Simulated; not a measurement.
Stretching the B1–F2 bond in BF (multiplicity 1 held). Energies count from the point at 1.265 Å.


R- and RO- levels are restricted; in cc, def2 and unpolarised 6-31G sets they are followed outwards from rest. Active spaces are followed from rest. Of the coupled-cluster curves, these end over 12 kcal/mol above U-CCSD(T), on another limit or by the restricted method's failure: R-CCSD/cc-pVDZ. Levels need not reach the same state.

Frozen-core correlation.

The values were computed with an electronic-structure code.

Energies in kcal/mol.

| R (Å) | R-HF/cc-pVDZ | R-MP2/cc-pVDZ | R-SCS-MP2/cc-pVDZ | R-CCSD/cc-pVDZ | R-CCSD(T)/cc-pVDZ | FIC-MRCISD+Q on CASSCF(10,8)/cc-pVDZ |
|---|---|---|---|---|---|---|
| 1.012 | 73.9 | 80.7 | 80.8 | 81.4 | 82.1 | 81.5 |
| 1.138 | 13.9 | 16.9 | 17.0 | 17.3 | 17.6 | 17.4 |
| 1.265 | 0.0 | 0.0 | 0.0 | 0.0 | 0.0 | 0.0 |
| 1.391 | 6.4 | 4.1 | 4.0 | 3.8 | 3.4 | 3.5 |
| 1.518 | 21.3 | 17.4 | 17.2 | 16.8 | 16.0 | 16.1 |
| 1.708 | 48.8 | 43.4 | 42.9 | 42.2 | 40.8 | 40.9 |
| 1.897 | 75.8 | 69.9 | 69.2 | 68.2 | 66.2 | 66.2 |
| 2.214 | 114.6 | 109.0 | 107.5 | 106.0 | 102.7 | 102.4 |
| 2.530 | 144.9 | 139.7 | 137.5 | 134.8 | 129.5 | 127.6 |
| 2.909 | 172.8 | 167.0 | 164.1 | 158.3 | 145.3 | 146.7 |
| 3.415 | 200.3 | 191.3 | 187.4 | 174.9 | 118.9 | 157.5 |
| 4.048 | 223.3 | 206.2 | 200.5 | 182.4 | 0.4 | 160.5 |
| 5.060 | 243.3 | 206.2 | 196.9 | 184.2 | -151.2 | 161.2 |

Doubts at one or more of the structures used: a restricted determinant that unrestricted orbitals would lower (R-HF/cc-pVDZ, R-MP2/cc-pVDZ, R-SCS-MP2/cc-pVDZ, R-CCSD/cc-pVDZ, R-CCSD(T)/cc-pVDZ); T1 above 0.05 (R-CCSD/cc-pVDZ, R-CCSD(T)/cc-pVDZ); other coupled-cluster roots lie near (R-CCSD/cc-pVDZ, R-CCSD(T)/cc-pVDZ).
